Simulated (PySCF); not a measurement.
Input for PySCF: R-MP2/6-31G* on SiH4 (SMILES [SiH4]) with ghost functions, monomers drawn apart or pushed together.

```python
from pyscf import gto, scf, dft, mp
from pyscf.data.elements import chemcore

mol = gto.M(
    atom='''
    Si    0.21091511    0.05219656    4.50131813
    H     1.61490873   -0.38938408    4.34911041
    H    -0.66202592   -0.77883328    3.64150159
    H     0.08910519    1.47051022    4.09811081
    H    -0.20629408   -0.09951861    5.91388897
    ghost-Si   -0.16226998   -0.03845247   -0.10104313
    ghost-H    0.14622033    0.30485889   -1.50794244
    ghost-H   -0.48199000   -1.47965413   -0.00114178
    ghost-H   -1.31833862    0.76031858    0.36213345
    ghost-H    1.01365750    0.26415527    0.74582010
    ''',
    basis='6-31g*',
    cart=True,
    charge=0, spin=0, verbose=3, max_memory=1800)
mf = scf.RHF(mol)
mf.conv_tol = 1e-8
mf.max_cycle = 100
mf.kernel()
if not mf.converged:
    mf = mf.newton().run(mf.mo_coeff, mf.mo_occ)
pt = mp.MP2(mf, frozen=chemcore(mol)).run()
```

It printed:

```
converged SCF energy = -291.225214751105
E(RMP2) = -291.307387110435  E_corr = -0.0821723593303743
E(SCS-RMP2) = -291.315805464677  E_corr = -0.0905907135726052
```

Self-consistency was reached.

Cost: very roughly 1.3 core-seconds.
